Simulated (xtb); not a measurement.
# GFN0-xTB run of BHClO (SMILES [O]BCl)

What is the vertical doublet–quartet gap of BHClO at GFN0-xTB? 

Program for the calculation: xtb 6.7.1 later snapshot.

11 further runs of the same task are left out: 11 set aside as unsound or not needed.

### 1 The system as given

The species is BHClO (4 atoms), meant as a doublet with charge 0. As SMILES, `[O]BCl`. Geometry: relaxed at GFN2-xTB.

Bond lengths: O1–B2 1.232 Å, B2–Cl3 1.795 Å, B2–H4 1.206 Å. Angles: O1–B2–Cl3 133.8°, O1–B2–H4 123.8°, Cl3–B2–H4 102.4°.

### 2 Energy and forces at GFN0-xTB

Input file start.xyz:

```xyz
4
BClHO
O      1.34999     0.08387    -0.37774
B      0.17999    -0.04196    -0.01191
Cl    -1.32608     0.88233    -0.32565
H     -0.20390    -0.92424     0.71530
```

On the command line:

```console
xtb --gfn 0 --grad --uhf 1 --json -P 1 -- start.xyz > start.out
```

The program printed:

```text
* xtb version 6.7.1
[...]
          :  # basis functions                  20          :
[...]
          :  # electrons                        17          :
[...]
 Zeroth order Hamiltonian       ...        0 min,  0.000 sec ( 23.153%)
[...]
         ::                     SUMMARY                     ::
         :::::::::::::::::::::::::::::::::::::::::::::::::::::
         :: total energy              -9.441465480169 Eh    ::
         :: gradient norm              0.026107960692 Eh/a0 ::
         :: HOMO-LUMO gap              5.863791925483 eV    ::
         ::.................................................::
         :: H0 energy                 -9.464741027984 Eh    ::
         :: repulsion energy           0.057911745211 Eh    ::
         :: electrostat energy        -0.023784778568 Eh    ::
         :: -> Gsolv                   0.000000000000 Eh    ::
         ::    -> Gsasa                0.000000000000 Eh    ::
         ::    -> Gshift               0.000000000000 Eh    ::
         :: dispersion energy         -0.000563867868 Eh    ::
         :: short-range corr.         -0.010287550961 Eh    ::
         :: add. restraining           0.000000000000 Eh    ::
         :: total charge              -0.000000000000 e     ::
         :::::::::::::::::::::::::::::::::::::::::::::::::::::
[...]
         9        1.0000           -0.4142677             -11.2728 (HOMO)
        10                         -0.1987773              -5.4090 (LUMO)
[...]
     #   Z          covCN         q      C6AA      α(0)
     1   8          0.790    -0.273    19.260     5.888
     2   5          2.532     0.172    33.291     9.627
     3  17          0.821    -0.073    99.391    15.239
     4   1          0.924     0.174     1.239     1.741
[...]
     #   Z sym  total        # sym  WBO       # sym  WBO       # sym  WBO
 ---------------------------------------------------------------------------
     1   8      1.955 --     2      1.585     3      0.229     4      0.141
     2   5      3.089 --     1      1.585     3      0.762     4      0.742
     3  17      1.047 --     2      0.762     1      0.229
     4   1      0.938 --     2      0.742     1      0.141
 ---------------------------------------------------------------------------
[...]
          | TOTAL ENERGY               -9.441465480169 Eh   |
          | GRADIENT NORM               0.026107960692 Eh/α |
          | HOMO-LUMO GAP               5.863791925483 eV   |
           -------------------------------------------------
[...]
```

Standard error:

```text
normal termination of xtb
```

It took 0.017 s on 1 thread of Arm Neoverse V2, shared host.

### 3 The quartet, same level

Input file start.xyz:

```xyz
4

O      1.349990     0.083870    -0.377740
B      0.179990    -0.041960    -0.011910
Cl    -1.326080     0.882330    -0.325650
H     -0.203900    -0.924240     0.715300
```

On the command line:

```console
xtb start.xyz --json --gfn 0 --uhf 3 --grad > xtb.out 2> xtb.err
```

The program printed:

```text
* xtb version 6.7.1
[...]
          :  # basis functions                  20          :
[...]
          :  # electrons                        17          :
[...]
 Zeroth order Hamiltonian       ...        0 min,  0.000 sec ( 24.291%)
[...]
         ::                     SUMMARY                     ::
         :::::::::::::::::::::::::::::::::::::::::::::::::::::
         :: total energy              -9.197628243419 Eh    ::
         :: gradient norm              0.187828948839 Eh/a0 ::
         :: HOMO-LUMO gap              1.373790867178 eV    ::
         ::.................................................::
         :: H0 energy                 -9.220903791235 Eh    ::
         :: repulsion energy           0.057911745211 Eh    ::
         :: electrostat energy        -0.023784778568 Eh    ::
         :: -> Gsolv                   0.000000000000 Eh    ::
         ::    -> Gsasa                0.000000000000 Eh    ::
         ::    -> Gshift               0.000000000000 Eh    ::
         :: dispersion energy         -0.000563867868 Eh    ::
         :: short-range corr.         -0.010287550961 Eh    ::
         :: add. restraining           0.000000000000 Eh    ::
         :: total charge              -0.000000000000 e     ::
         :::::::::::::::::::::::::::::::::::::::::::::::::::::
[...]
        10        1.0000           -0.1987773              -5.4090 (HOMO)
        11                         -0.1482914              -4.0352 (LUMO)
[...]
     #   Z          covCN         q      C6AA      α(0)
     1   8          0.790    -0.273    19.260     5.888
     2   5          2.532     0.172    33.291     9.627
     3  17          0.821    -0.073    99.391    15.239
     4   1          0.924     0.174     1.239     1.741
[...]
     #   Z sym  total        # sym  WBO       # sym  WBO       # sym  WBO
 ---------------------------------------------------------------------------
     1   8      1.613 --     2      1.258     3      0.248     4      0.107
     2   5      2.935 --     1      1.258     3      0.952     4      0.725
     3  17      1.295 --     2      0.952     1      0.248
     4   1      0.926 --     2      0.725     1      0.107
 ---------------------------------------------------------------------------
[...]
          | TOTAL ENERGY               -9.197628243419 Eh   |
          | GRADIENT NORM               0.187828948839 Eh/α |
          | HOMO-LUMO GAP               1.373790867178 eV   |
           -------------------------------------------------
[...]
```

Standard error:

```text
normal termination of xtb
```

It took 0.017 s on 1 thread of Arm Neoverse V2, shared host.

### 4 What came out

At GFN0-xTB:

| quantity | value |
| --- | --- |
| doublet: total energy | -9.44147 Eh |
| doublet: dipole moment | 1.02 D |
| doublet: HOMO energy (partly filled) | -11.27 eV |
| doublet: LUMO energy | -5.41 eV |
| doublet: dispersion energy | -1.48 kJ/mol |
| doublet: largest force on an atom | 1.102 eV/Å |
| doublet: mean polarisability (D4 model) | 32.5 bohr³ |
| quartet: total energy | -9.19763 Eh |
| quartet: dipole moment | 3.43 D |
| quartet: HOMO energy (partly filled) | -5.41 eV |
| quartet: LUMO energy | -4.04 eV |
| quartet: dispersion energy | -1.48 kJ/mol |
| quartet: largest force on an atom | 7.039 eV/Å |
| quartet: mean polarisability (D4 model) | 32.5 bohr³ |
| vertical energy of the quartet above the doublet | 6.635 eV |

**Reading.** The method runs without spin polarisation, so open shells lack the exchange term that lowers high spin: such gaps come out too high and can have the wrong sign. The largest force (doublet) is 1.10 eV/Å: the shape isn't a stationary point for this species at this level. At this shape the quartet lies 6.64 eV (640 kJ/mol) above the doublet.
